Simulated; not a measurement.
Species: C$_{2}$H$_{9}$N$_{2}$Si (charge 0, doublet). SMILES: C[Si](C)([NH])N
Coordinates optimised at B3LYP-D3(BJ)/def2-TZVP:
```xyz
14

C     -1.4690    -0.4892    -1.0046
Si    -0.0090     0.0051     0.0629
C      1.6415    -0.3084    -0.7705
N      0.0108    -0.9390     1.5518
N     -0.1492     1.6944     0.3631
H     -1.4228    -1.5475    -1.2686
H     -2.4156    -0.3180    -0.4869
H     -1.4806     0.0931    -1.9282
H      1.7841    -1.3672    -0.9941
H      2.4695     0.0132    -0.1357
H      1.6938     0.2524    -1.7062
H     -0.0950    -1.9458     1.3991
H     -1.0502     2.0767     0.6079
H      0.5773     2.1688     0.8785
```
Charge 0, spin multiplicity 2.

Wanted: enthalpy of formation at 298 K, in kcal/mol. Set-up: non-relativistic; spin-orbit terms left out; open shells spin-unrestricted; frozen cores in correlated levels; dispersion terms only where a functional's name holds one. Basis-set limits of correlation are two-point, X^-3; Hartree-Fock from the larger set. First-principles rows: single points at B3LYP-D3(BJ) geometries, with unscaled harmonic terms from B3LYP/6-31G* at its own minima, enthalpies of formation by atomisation with measured atoms.

| species | coefficient | E at HF/3-21G, Eh | E at B3LYP/def2-TZVPD, Eh | H(298 K) - E, kcal/mol |
|---|---|---|---|---|
| C[Si](C)([NH])N | +1 | -476.26675 | -480.75750 | 77.18 |
| C atom | -2 | -37.48107 | -37.85953 | - |
| H atom | -9 | -0.49620 | -0.50215 | - |
| N atom | -2 | -54.10539 | -54.60405 | - |
| Si atom | -1 | -287.34443 | -289.39218 | - |

The atoms take no thermal term, since their enthalpies of formation at 0 K are used: the result is the sum of coefficient times E, plus the molecule's thermal term, plus number times (enthalpy of formation minus H(298) - H(0)) over the atoms. Measured values of the atoms (G2/97 table in ASE), kcal/mol:

```json
[
 {"atom": "C", "number": "2", "enthalpy of formation of the gas at 0 K": "169.98", "H(298) - H(0) of the element's standard state": "0.25"},
 {"atom": "H", "number": "9", "enthalpy of formation of the gas at 0 K": "51.63", "H(298) - H(0) of the element's standard state": "1.01"},
 {"atom": "N", "number": "2", "enthalpy of formation of the gas at 0 K": "112.53", "H(298) - H(0) of the element's standard state": "1.04"},
 {"atom": "Si", "number": "1", "enthalpy of formation of the gas at 0 K": "106.60", "H(298) - H(0) of the element's standard state": "0.76"}
]
```

Coupled cluster is a level with limits of its own, used here on species with T1 under 0.025 (0.045 for open shells) and stable references: CCSD(T)/CBS(cc-pV(T+d)Z,cc-pV(Q+d)Z). Value to compare with, CCSD(T)/CBS(cc-pV(T+d)Z,cc-pV(Q+d)Z): -8.2 kcal/mol. 1 Eh = 627.5095 kcal/mol.

Question: Compute it at each level from the table, and compare with CCSD(T)/CBS(cc-pV(T+d)Z,cc-pV(Q+d)Z).

Answer: 
- HF/3-21G: the sum of coefficient times E is -1.28360 Eh, or -805.47 kcal/mol; the thermal terms add 77.18; the atoms' measured terms add 1123.86. Result: 395.6 kcal/mol. Its difference against CCSD(T)/CBS(cc-pV(T+d)Z,cc-pV(Q+d)Z) is 403.8 kcal/mol.
- B3LYP/def2-TZVPD: the sum of coefficient times E is -1.91881 Eh, or -1204.07 kcal/mol; the thermal terms add 77.18; the atoms' measured terms add 1123.86. Result: -3.0 kcal/mol. Its difference against CCSD(T)/CBS(cc-pV(T+d)Z,cc-pV(Q+d)Z) is 5.2 kcal/mol.
